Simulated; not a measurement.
Input (CCSD(T)/STO-3G):

Input:
```yaml
crystal:
  periodic: [false, false, false]
  atoms:
    - {symbol: Sb, position_ang: [0.00000000, 0.00000000, 0.00000000]}
basis:
  gaussian:
    orbitals: STO-3G
magnetization: {spin_polarized: true, initial_magnetization: 3}
correlation: {method: ccsd_t, electrons: outside_noble_gas}
scf: {lower_state_search: full}
```

End of the output:

```
integrals: 0.00 GiB planned
251 factors; integrals over basis functions are off by at most 2.9e-6 eV
mean field: 0.07 GiB planned
mean field evaluation 1: about -170108.2382 eV, gradient 3.8e-1 eV
mean field evaluation 2: about -170108.2385 eV, gradient 3.7e-2 eV
mean field evaluation 4: about -170108.2382 eV, gradient 3.8e-1 eV
mean field evaluation 8: about -170108.2385 eV, gradient 1.4e-1 eV
mean field evaluation 16: about -170108.2385 eV, gradient 5.7e-3 eV
mean field -170108.23853072 eV, -6251.3624624985 hartree, gradient 1.7e-6 eV, S^2 3.750000; 2 other end points of the search recorded, 0 dependent functions left out
23 core orbitals not correlated
reference -170108.23853072 eV, -6251.3624624985 hartree; 4, 1 occupied and 0, 3 virtual orbitals, 251 factors
second order 0.00000000 eV of doubles, 0.00000000 eV of singles
coupled cluster: 0.03 GiB planned
cycle   1  0.00000000 eV  change     0.0e0 eV  update    0.0e0
perturbative correction 0.00000000 eV, 0.0000000000 hartree
Total energy: -170108.23853072 eV, -6251.3624624985 hartree
```
